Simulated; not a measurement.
C2H3FN2 can be A, `NC1=NC1F`, or B, `N=CN=CF`.

Isolated molecules relaxed with PBE0-D4/def2-TZVP; ΔE leaves out vibrations. CCSD(T)/CBS is the MP2 limit (def2-TZVPP, def2-QZVPP) plus CCSD(T) − MP2 in def2-TZVPP, frozen cores. Functionals use def2-TZVPP. B3LYP here is the variant with VWN-RPA as its local correlation; programs differ in this. One conformer a species, not always the lowest.

Task: Which is lower in electronic energy at CCSD(T)/CBS, and by how much? (Estimate.)

Result: The calculation gave: B, by 59.9 kJ/mol.

Task: Give E(B) − E(A) in kJ/mol with r2SCAN-D4, CCSD(T)/def2-TZVPP, LDA (SPW92), CCSD/def2-TZVPP, BLYP-D4, MP2/def2-TZVPP, B3LYP-D4. (Best estimate.)

Result: the program gave: r2SCAN-D4 -50.8, CCSD(T)/def2-TZVPP -65.1, LDA (SPW92) -31.0, CCSD/def2-TZVPP -63.1, BLYP-D4 -72.2, MP2/def2-TZVPP -48.6, B3LYP-D4 -63.9. None reverses the order clearly.

Task: Does the order hold for the free energy at 298.15 K (harmonic terms from PBE0-D4)? (An estimate is asked.)

Result: Computed: Yes: G(B) − G(A) = -64.5 kJ/mol, for one conformer each. Modes under 60 cm⁻¹, often nearly free rotors, make the harmonic entropy too high.

Largest T1 diagnostic: 0.014.

From r2SCAN to r2SCAN0 (25 % exact exchange), in def2-TZVPP and without D4, E(B) − E(A) moves by +7.3 kJ/mol. In def2-TZVPP, CCSD(T) changes the Hartree–Fock value by +7.8 kJ/mol (the triples alone add −1.9 kJ/mol) and MP2 changes it by +24.2 kJ/mol.

Wall times of runs on species here (8 atoms): BLYP-D4/def2-TZVPP single point (2 runs), 2 to 2.1 s each; B3LYP-D4/def2-TZVPP single point (2 runs), 3.6 s each; PBE0-D4/def2-TZVP relaxation (2 runs), 25 to 26 s each; PBE0-D4/def2-TZVP vibrational analysis (2 runs), 1.8 min each. They ran on 2 threads of Arm Neoverse V1. The hosts were shared, so the times are rough. The program was a development build.
